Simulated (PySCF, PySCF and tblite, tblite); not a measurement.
# C4H6F2: a scan of ring puckering, part 3 of 4

PySCF and tblite. Atoms count from 0. Earlier steps stand in the parts before.

### Step 15. Shieldings, coordinate held at 28.8: PBE0/pcSseg-1 in chloroform

What the job is given:

```
{"job": {"kind": "nmr", "xc": "PBE0", "basis": "pcSseg-1", "solvent": "chloroform", "every": 1, "pop": false}, "charge": 0, "multiplicity": 1}
F      1.614749    -0.069580    -1.161186
C      1.013545    -0.024660     0.049635
F      2.025505    -0.040303     0.957965
C     -0.047482     1.064898     0.169614
C     -1.004863     0.023513    -0.437816
C     -0.122609    -1.058074     0.207647
H      0.130675     1.987502    -0.379365
H     -0.260271     1.276680     1.212071
H     -0.938969     0.001792    -1.521425
H     -2.045820     0.065291    -0.125971
H     -0.344357    -1.220087     1.256672
H      0.001702    -2.004276    -0.313943
```

The program printed:

```text
coarse grid: 10240 points
cycle   1  E = -355.1617208462  dE =  8.344e-01  |g| = 6.823e-01  |ddm| = 2.960e+00
cycle   2  E = -355.1071822911  dE =  5.454e-02  |g| = 9.285e-01  |ddm| = 8.255e-01
cycle   3  E = -355.2421402787  dE = -1.350e-01  |g| = 5.974e-02  |ddm| = 4.766e-01
cycle   4  E = -355.2427083530  dE = -5.681e-04  |g| = 3.212e-02  |ddm| = 6.322e-02
cycle   5  E = -355.2429353017  dE = -2.269e-04  |g| = 3.248e-03  |ddm| = 2.486e-02
cycle   6  E = -355.2429372603  dE = -1.959e-06  |g| = 1.306e-03  |ddm| = 3.340e-03
final grid: 100272 points
cycle   7  E = -355.2928627437  dE = -3.922e-05  |g| = 8.223e-03  |ddm| = 2.995e-02
cycle   8  E = -355.2928511367  dE =  1.161e-05  |g| = 1.160e-02  |ddm| = 1.378e-02
cycle   9  E = -355.2928773795  dE = -2.624e-05  |g| = 7.404e-04  |ddm| = 7.496e-03
cycle  10  E = -355.2928774701  dE = -9.054e-08  |g| = 2.507e-04  |ddm| = 6.050e-04
cycle  11  E = -355.2928774808  dE = -1.073e-08  |g| = 3.414e-05  |ddm| = 1.624e-04
cycle  12  E = -355.2928774810  dE = -2.061e-10  |g| = 1.240e-05  |ddm| = 3.184e-05
converged SCF energy = -355.2928774810

GIAO shielding tensors (ppm)
atom      isotropic    diamagn.    paramagn.     s11        s22        s33       span
  0 F      326.661     474.235    -147.573    246.023    360.019    373.942    127.920
  1 C       58.772     243.106    -184.334     39.435     49.103     87.776     48.341
  2 F      268.481     473.226    -204.744    179.846    290.228    335.370    155.524
  3 C      147.033     251.598    -104.565    129.307    144.657    167.137     37.830
  4 C      172.406     249.157     -76.751    155.646    175.773    185.800     30.154
  5 C      145.808     251.659    -105.851    127.882    142.762    166.780     38.898
  6 H       29.264      29.573      -0.310     25.717     26.305     35.770     10.053
  7 H       29.134      30.295      -1.161     26.796     27.070     33.535      6.739
  8 H       29.973      30.368      -0.396     25.990     28.446     35.483      9.492
  9 H       29.932      29.441       0.491     25.832     26.790     37.175     11.343
 10 H       29.137      30.332      -1.195     26.819     27.083     33.509      6.691
 11 H       29.248      29.648      -0.400     25.747     26.313     35.684      9.937
```

Wall time 16 s (1 thread of Arm Neoverse N1, shared host); peak memory 0.68 GiB.

Key values: HOMO -8.76 eV, LUMO 1.70 eV; dipole 2.75 D.

### Step 16. Couplings, coordinate held at -34.5: B3LYP/pcJ-1+6-31G*

What the job is given:

```
{"job": {"kind": "j", "xc": "B3LYP", "basis": {"default": "6-31G*", "H": "pcJ-1", "F": "pcJ-1"}, "nuclei": ["H", "F"], "every": 2, "pop": false}, "charge": 0, "multiplicity": 1}
F      2.249582    -0.057392     0.022431
C      0.936103    -0.008123     0.375320
F      0.927662     0.012316     1.723233
C      0.043986     1.038283    -0.279399
C     -1.081153     0.033799     0.029399
C     -0.040103    -1.060069    -0.244752
H      0.258439     1.125875    -1.337318
H      0.006965     2.022208     0.186741
H     -1.960367     0.057905    -0.611823
H     -1.375948     0.063623     1.072540
H     -0.133978    -2.011963     0.273631
H      0.172426    -1.204762    -1.295861
```

The program printed:

```text
coarse grid: 10240 points
cycle   1  E = -355.6182940811  dE =  8.064e-01  |g| = 7.395e-01  |ddm| = 2.879e+00
cycle   2  E = -355.5356231435  dE =  8.267e-02  |g| = 1.066e+00  |ddm| = 9.906e-01
cycle   3  E = -355.7123394510  dE = -1.767e-01  |g| = 7.560e-02  |ddm| = 5.704e-01
cycle   4  E = -355.7132990693  dE = -9.596e-04  |g| = 3.966e-02  |ddm| = 8.867e-02
cycle   5  E = -355.7136498621  dE = -3.508e-04  |g| = 4.947e-03  |ddm| = 3.540e-02
cycle   6  E = -355.7136545898  dE = -4.728e-06  |g| = 2.167e-03  |ddm| = 6.113e-03
final grid: 100272 points
cycle   7  E = -355.7010017483  dE = -9.883e-05  |g| = 8.405e-03  |ddm| = 2.499e-02
cycle   8  E = -355.7009868289  dE =  1.492e-05  |g| = 1.249e-02  |ddm| = 1.401e-02
cycle   9  E = -355.7010149606  dE = -2.813e-05  |g| = 7.365e-04  |ddm| = 8.451e-03
cycle  10  E = -355.7010150312  dE = -7.064e-08  |g| = 3.538e-04  |ddm| = 6.859e-04
cycle  11  E = -355.7010150573  dE = -2.607e-08  |g| = 3.836e-05  |ddm| = 2.717e-04
cycle  12  E = -355.7010150575  dE = -2.500e-10  |g| = 1.396e-05  |ddm| = 3.637e-05
converged SCF energy = -355.7010150575

Indirect spin-spin couplings (Hz)
  i      j    bonds     total        FC       PSO       DSO        SD
  0 F    2 F    2    137.212    37.102    34.664    -0.433    65.879
  0 F    6 H    3      3.137     1.785     1.692     0.029    -0.369
  0 F    7 H    3     -1.738    -2.188     1.134    -0.986     0.302
  0 F    8 H    4     18.633    20.178     0.225    -1.706    -0.064
  0 F    9 H    4     -4.577    -2.230    -0.582    -1.767     0.002
  0 F   10 H    3     -1.749    -2.266     1.156    -0.965     0.326
  0 F   11 H    3      2.081     0.695     1.741     0.029    -0.384
  2 F    6 H    3     15.866    16.980     1.036    -2.136    -0.014
  2 F    7 H    3      7.186     7.175     0.297    -0.029    -0.256
  2 F    8 H    4     -1.456    -1.872     2.248    -1.700    -0.133
  2 F    9 H    4      5.282     4.140     0.164     1.314    -0.336
  2 F   10 H    3      5.009     4.940     0.305     0.003    -0.239
  2 F   11 H    3     13.364    14.442     1.064    -2.081    -0.062
  6 H    7 H    2    -11.101   -10.651     1.816    -2.267         -
  6 H    8 H    3      7.637     7.715     0.269    -0.347         -
  6 H    9 H    3     12.472    13.401     1.863    -2.791         -
  6 H   10 H    4      0.306     1.013     1.412    -2.119         -
  6 H   11 H    4      1.734     1.250    -1.149     1.633         -
  7 H    8 H    3     -0.130     0.372     0.988    -1.490         -
  7 H    9 H    3      6.174     6.234     0.129    -0.188         -
  7 H   10 H    4      9.873    10.567     1.604    -2.299         -
  8 H    9 H    2    -10.354    -9.879     1.888    -2.364         -
  8 H   10 H    3     -0.156     0.365     1.022    -1.543         -
  8 H   11 H    3      7.536     7.622     0.292    -0.378         -
  9 H   10 H    3      6.314     6.365     0.120    -0.170         -
  9 H   11 H    3     12.519    13.455     1.864    -2.799         -
 10 H   11 H    2    -10.064    -9.570     1.865    -2.360         -
```

Run time: 28 s. Hardware: 1 thread of Arm Neoverse N1, shared host; peak memory 0.78 GiB.

This run: HOMO -8.42 eV, LUMO 1.25 eV; dipole 2.46 D.

### Step 17. Couplings, coordinate held at -7.8: B3LYP/pcJ-1+6-31G*

What the job is given:

```
{"job": {"kind": "j", "xc": "B3LYP", "basis": {"default": "6-31G*", "H": "pcJ-1", "F": "pcJ-1"}, "nuclei": ["H", "F"], "every": 2, "pop": false}, "charge": 0, "multiplicity": 1}
F      2.119068    -0.075638    -0.524198
C      0.999817    -0.025522     0.245992
F      1.452685    -0.016609     1.526830
C      0.009473     1.090714    -0.086457
C     -1.107890     0.033203    -0.175677
C     -0.059707    -1.088651    -0.045885
H      0.248017     1.573275    -1.030775
H     -0.094899     1.841805     0.692370
H     -1.671176     0.032724    -1.104915
H     -1.797844     0.070231     0.663145
H     -0.211578    -1.801315     0.760693
H      0.146926    -1.619471    -0.971654
```

The program printed:

```text
coarse grid: 10240 points
cycle   1  E = -355.6286723709  dE =  7.591e-01  |g| = 7.459e-01  |ddm| = 2.910e+00
cycle   2  E = -355.5447976998  dE =  8.387e-02  |g| = 1.078e+00  |ddm| = 1.018e+00
cycle   3  E = -355.7240158976  dE = -1.792e-01  |g| = 7.821e-02  |ddm| = 5.823e-01
cycle   4  E = -355.7250744990  dE = -1.059e-03  |g| = 3.937e-02  |ddm| = 8.940e-02
cycle   5  E = -355.7254210085  dE = -3.465e-04  |g| = 4.084e-03  |ddm| = 3.341e-02
cycle   6  E = -355.7254241983  dE = -3.190e-06  |g| = 1.736e-03  |ddm| = 4.939e-03
final grid: 100272 points
cycle   7  E = -355.7137479622  dE = -9.489e-05  |g| = 8.161e-03  |ddm| = 2.226e-02
cycle   8  E = -355.7137342014  dE =  1.376e-05  |g| = 1.206e-02  |ddm| = 1.339e-02
cycle   9  E = -355.7137607386  dE = -2.654e-05  |g| = 7.389e-04  |ddm| = 7.938e-03
cycle  10  E = -355.7137608144  dE = -7.576e-08  |g| = 3.407e-04  |ddm| = 6.721e-04
cycle  11  E = -355.7137608384  dE = -2.403e-08  |g| = 3.449e-05  |ddm| = 2.559e-04
cycle  12  E = -355.7137608386  dE = -2.376e-10  |g| = 8.425e-06  |ddm| = 3.582e-05
converged SCF energy = -355.7137608386

Indirect spin-spin couplings (Hz)
  i      j    bonds     total        FC       PSO       DSO        SD
  0 F    2 F    2    171.759    47.559    55.142    -0.429    69.488
  0 F    6 H    3     14.034    13.403     0.831     0.411    -0.610
  0 F    7 H    3      4.885     4.958     1.207    -1.439     0.160
  0 F    8 H    4      2.381     3.119     0.549    -1.054    -0.233
  0 F    9 H    4      4.737     5.858     0.604    -1.800     0.075
  0 F   10 H    3      4.870     4.943     1.208    -1.440     0.159
  0 F   11 H    3     13.990    13.358     0.830     0.413    -0.611
  2 F    6 H    3     13.351    14.010     1.062    -1.755     0.034
  2 F    7 H    3     15.517    15.370     0.358     0.369    -0.579
  2 F    8 H    4      5.102     5.511     1.428    -1.796    -0.041
  2 F   10 H    3     15.522    15.374     0.357     0.371    -0.580
  2 F   11 H    3     13.337    13.999     1.061    -1.755     0.033
  6 H    7 H    2    -15.719   -15.290     1.769    -2.198         -
  6 H    8 H    3     12.172    12.076    -0.026     0.122         -
  6 H    9 H    3      8.266     9.060     1.608    -2.402         -
  6 H   10 H    4     -2.313    -1.523     1.558    -2.349         -
  6 H   11 H    4      1.499     1.738     0.342    -0.581         -
  7 H    8 H    3      3.832     4.508     1.366    -2.042         -
  7 H    9 H    3     11.694    11.592    -0.060     0.163         -
  7 H   10 H    4      3.749     4.259     1.012    -1.522         -
  7 H   11 H    4     -2.312    -1.522     1.558    -2.348         -
  8 H    9 H    2    -12.834   -12.359     1.990    -2.466         -
  8 H   10 H    3      3.818     4.493     1.365    -2.040         -
  8 H   11 H    3     12.189    12.091    -0.029     0.127         -
  9 H   10 H    3     11.711    11.606    -0.064     0.169         -
  9 H   11 H    3      8.259     9.053     1.608    -2.402         -
 10 H   11 H    2    -15.622   -15.189     1.773    -2.206         -
```

Run time: 29 s. Hardware: 1 thread of Arm Neoverse N1, shared host; peak memory 0.78 GiB.

In short: HOMO -8.51 eV, LUMO 1.24 eV; dipole 2.52 D.

### Step 18. Couplings, coordinate held at 22.4: B3LYP/pcJ-1+6-31G*

What the job is given:

```
{"job": {"kind": "j", "xc": "B3LYP", "basis": {"default": "6-31G*", "H": "pcJ-1", "F": "pcJ-1"}, "nuclei": ["H", "F"], "every": 2, "pop": false}, "charge": 0, "multiplicity": 1}
F      1.716447    -0.073169    -1.073345
C      1.015921    -0.027236     0.086304
F      1.952120    -0.038287     1.071892
C     -0.037569     1.077394     0.124272
C     -1.035199     0.025623    -0.394103
C     -0.107615    -1.068548     0.164083
H      0.155787     1.949111    -0.496134
H     -0.233292     1.379907     1.148565
H     -1.073330     0.005759    -1.479656
H     -2.042553     0.065833     0.011784
H     -0.319474    -1.321757     1.198452
H      0.032351    -1.969766    -0.427695
```

The program printed:

```text
coarse grid: 10240 points
cycle   1  E = -355.6278356415  dE =  7.778e-01  |g| = 7.413e-01  |ddm| = 2.882e+00
cycle   2  E = -355.5457183147  dE =  8.212e-02  |g| = 1.068e+00  |ddm| = 1.003e+00
cycle   3  E = -355.7220697963  dE = -1.764e-01  |g| = 7.748e-02  |ddm| = 5.755e-01
cycle   4  E = -355.7230960978  dE = -1.026e-03  |g| = 3.927e-02  |ddm| = 8.929e-02
cycle   5  E = -355.7234398926  dE = -3.438e-04  |g| = 4.309e-03  |ddm| = 3.437e-02
cycle   6  E = -355.7234434785  dE = -3.586e-06  |g| = 1.855e-03  |ddm| = 5.383e-03
final grid: 100272 points
cycle   7  E = -355.7125320865  dE = -9.573e-05  |g| = 8.831e-03  |ddm| = 2.056e-02
cycle   8  E = -355.7125159351  dE =  1.615e-05  |g| = 1.315e-02  |ddm| = 1.437e-02
cycle   9  E = -355.7125463289  dE = -3.039e-05  |g| = 7.372e-04  |ddm| = 8.613e-03
cycle  10  E = -355.7125464054  dE = -7.651e-08  |g| = 3.457e-04  |ddm| = 6.799e-04
cycle  11  E = -355.7125464305  dE = -2.507e-08  |g| = 3.293e-05  |ddm| = 2.649e-04
cycle  12  E = -355.7125464307  dE = -2.047e-10  |g| = 1.140e-05  |ddm| = 3.862e-05
converged SCF energy = -355.7125464307

Indirect spin-spin couplings (Hz)
  i      j    bonds     total        FC       PSO       DSO        SD
  0 F    2 F    2    161.849    42.367    50.703    -0.433    69.212
  0 F    6 H    3     11.896    11.871     0.262     0.185    -0.421
  0 F    7 H    3     18.337    19.421     0.923    -2.000    -0.008
  0 F    8 H    4      1.120     0.030     0.694     0.487    -0.091
  0 F    9 H    4     -0.195    -0.246     1.933    -1.751    -0.131
  0 F   10 H    3     17.914    18.989     0.926    -1.988    -0.013
  0 F   11 H    3     11.502    11.471     0.257     0.199    -0.426
  2 F    6 H    3     -0.389    -0.678     1.184    -1.154     0.260
  2 F    7 H    3      7.864     6.702     1.400     0.243    -0.481
  2 F    8 H    4     -0.743     1.244    -0.265    -1.774     0.051
  2 F    9 H    4     10.091    11.436     0.290    -1.481    -0.154
  2 F   10 H    3      7.496     6.321     1.408     0.241    -0.475
  2 F   11 H    3     -0.325    -0.631     1.195    -1.151     0.263
  6 H    7 H    2    -13.377   -12.931     1.803    -2.249         -
  6 H    8 H    3      8.846     8.819     0.023     0.005         -
  6 H    9 H    3      0.874     1.445     1.148    -1.719         -
  6 H   10 H    4     -1.325    -0.576     1.491    -2.239         -
  6 H   11 H    4      6.994     7.637     1.420    -2.062         -
  7 H    8 H    3     11.371    12.251     1.783    -2.663         -
  7 H    9 H    3     10.073    10.058     0.114    -0.099         -
  7 H   10 H    4      1.120     0.982    -0.460     0.598         -
  7 H   11 H    4     -1.288    -0.538     1.491    -2.240         -
  8 H    9 H    2    -11.417   -10.931     1.965    -2.451         -
  8 H   10 H    3     11.316    12.197     1.783    -2.663         -
  8 H   11 H    3      8.903     8.870     0.014     0.019         -
  9 H   10 H    3     10.043    10.030     0.120    -0.107         -
  9 H   11 H    3      0.882     1.456     1.153    -1.727         -
 10 H   11 H    2    -13.101   -12.645     1.814    -2.271         -
```

Wall time 30 s (1 thread of Arm Neoverse N1, shared host); peak memory 0.81 GiB.

This run: HOMO -8.52 eV, LUMO 1.23 eV; dipole 2.50 D.

### Step 19. Couplings, coordinate held at -22.4: B3LYP/pcJ-1+6-31G*

What the job is given:

```
{"job": {"kind": "j", "xc": "B3LYP", "basis": {"default": "6-31G*", "H": "pcJ-1", "F": "pcJ-1"}, "nuclei": ["H", "F"], "every": 2, "pop": false}, "charge": 0, "multiplicity": 1}
F      2.218786    -0.072502    -0.221469
C      0.969145    -0.022159     0.311425
F      1.152584    -0.004843     1.654426
C      0.027915     1.069346    -0.192704
C     -1.104218     0.034010    -0.062424
C     -0.042437    -1.076256    -0.155284
H      0.256611     1.321450    -1.223786
H     -0.031529     1.970671     0.412480
H     -1.868069     0.044536    -0.835453
H     -1.570177     0.065674     0.918550
H     -0.157192    -1.947883     0.484002
H      0.170386    -1.379348    -1.175865
```

The program printed:

```text
coarse grid: 10240 points
cycle   1  E = -355.6294187759  dE =  7.783e-01  |g| = 7.415e-01  |ddm| = 2.881e+00
cycle   2  E = -355.5472224975  dE =  8.220e-02  |g| = 1.069e+00  |ddm| = 1.003e+00
cycle   3  E = -355.7237077095  dE = -1.765e-01  |g| = 7.747e-02  |ddm| = 5.754e-01
cycle   4  E = -355.7247340556  dE = -1.026e-03  |g| = 3.928e-02  |ddm| = 8.934e-02
cycle   5  E = -355.7250780698  dE = -3.440e-04  |g| = 4.308e-03  |ddm| = 3.438e-02
cycle   6  E = -355.7250816524  dE = -3.583e-06  |g| = 1.857e-03  |ddm| = 5.377e-03
final grid: 100272 points
cycle   7  E = -355.7125593850  dE = -9.567e-05  |g| = 8.345e-03  |ddm| = 2.145e-02
cycle   8  E = -355.7125451407  dE =  1.424e-05  |g| = 1.229e-02  |ddm| = 1.376e-02
cycle   9  E = -355.7125723433  dE = -2.720e-05  |g| = 7.406e-04  |ddm| = 8.246e-03
cycle  10  E = -355.7125724182  dE = -7.483e-08  |g| = 3.399e-04  |ddm| = 6.592e-04
cycle  11  E = -355.7125724422  dE = -2.403e-08  |g| = 3.235e-05  |ddm| = 2.578e-04
cycle  12  E = -355.7125724424  dE = -2.099e-10  |g| = 1.025e-05  |ddm| = 3.988e-05
converged SCF energy = -355.7125724424

Indirect spin-spin couplings (Hz)
  i      j    bonds     total        FC       PSO       DSO        SD
  0 F    2 F    2    161.879    42.296    50.805    -0.434    69.213
  0 F    6 H    3      7.809     6.647     1.399     0.242    -0.479
  0 F    7 H    3     -0.387    -0.679     1.187    -1.156     0.261
  0 F    8 H    4     10.074    11.418     0.290    -1.481    -0.154
  0 F    9 H    4     -0.722     1.264    -0.263    -1.774     0.051
  0 F   10 H    3     -0.342    -0.645     1.190    -1.150     0.262
  0 F   11 H    3      7.508     6.334     1.408     0.244    -0.478
  2 F    6 H    3     18.364    19.448     0.923    -1.999    -0.007
  2 F    7 H    3     11.957    11.935     0.258     0.189    -0.426
  2 F    8 H    4     -0.193    -0.243     1.933    -1.751    -0.131
  2 F    9 H    4      1.120     0.031     0.694     0.485    -0.090
  2 F   10 H    3     11.465    11.431     0.262     0.194    -0.422
  2 F   11 H    3     17.946    19.023     0.925    -1.990    -0.013
  6 H    7 H    2    -13.348   -12.901     1.805    -2.252         -
  6 H    8 H    3     10.075    10.060     0.115    -0.100         -
  6 H    9 H    3     11.349    12.228     1.783    -2.662         -
  6 H   10 H    4     -1.292    -0.543     1.491    -2.240         -
  6 H   11 H    4      1.125     0.986    -0.461     0.600         -
  7 H    8 H    3      0.882     1.453     1.149    -1.720         -
  7 H    9 H    3      8.851     8.822     0.021     0.007         -
  7 H   10 H    4      7.002     7.645     1.421    -2.063         -
  7 H   11 H    4     -1.316    -0.567     1.491    -2.240         -
  8 H    9 H    2    -11.460   -10.976     1.963    -2.447         -
  8 H   10 H    3      0.878     1.452     1.152    -1.725         -
  8 H   11 H    3     10.065    10.051     0.119    -0.106         -
  9 H   10 H    3      8.889     8.858     0.018     0.013         -
  9 H   11 H    3     11.345    12.225     1.783    -2.663         -
 10 H   11 H    2    -13.141   -12.686     1.813    -2.268         -
```

It took 30 s on 1 thread of Arm Neoverse N1, shared host; peak memory 0.78 GiB.

In short: HOMO -8.52 eV, LUMO 1.23 eV; dipole 2.50 D.

[end of part 3 of 4]
